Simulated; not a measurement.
## Band gap of cubic perovskite CsSnBr3 at several levels of theory

No measured value is used here.

```csv
level (code),value (eV),cell (Å³/atom)
LDA+SOC,0.04 (direct),38.92
PBE+SOC,(withheld),40.99
PBEsol+SOC,(withheld),38.23
RPBE,0.43,38.92
PBE-D3(BJ),0.43,39.29
rVV10,0.50,39.81
B3LYP (VWN-RPA form),1.36,38.92
HSE06+SOC,0.42 (direct),38.92
PBE0,(withheld),40.51
Hartree–Fock,5.26,38.92
G0W0@PBEsol,1.10,38.92
```

**Question.** Some entries are withheld; supply them.

**Answer.** 
- PBE+SOC, value (eV): 0.29 (direct)
- PBEsol+SOC, value (eV): 0.15 (direct; probably between inverted band edges)
- PBE0, value (eV): 1.63

Computed values are for a static lattice. Levels without +SOC have no spin–orbit coupling; where heavier elements are present it shifts gaps, mostly down, and can invert bands. Gaps are printed as magnitudes, without a check of the band order. Compression shrinks this perovskite's normal gap to zero and then opens an inverted one, so the small LDA+SOC and PBEsol+SOC gaps are probably inverted and don't rank with the others.  PBE+SOC, PBEsol+SOC, PBE-D3(BJ), rVV10, PBE0: the relaxation could not lower the start's symmetry, so the cell can be a saddle point above a distorted one. PBE-D3(BJ), rVV10: the gap is read on the k mesh or supercell of the run alone and can be too large. G0W0@PBEsol: filled d or f shells below the valence bands can shift G0W0 gaps through exchange with them, which wasn't tested here. Values are at a fixed cell, not relaxed at this level and not confirmed as the measured one; PBE+SOC at the level's own equilibrium cell; PBEsol+SOC at the level's own equilibrium cell; PBE-D3(BJ) at the level's own equilibrium cell; rVV10 at the level's own equilibrium cell; PBE0 at the level's own relaxed cell. Cutoffs and k meshes differ between the levels. The program's density-functional and Hartree–Fock values are scalar-relativistic unless marked +SOC, with PAW data made under PBE.
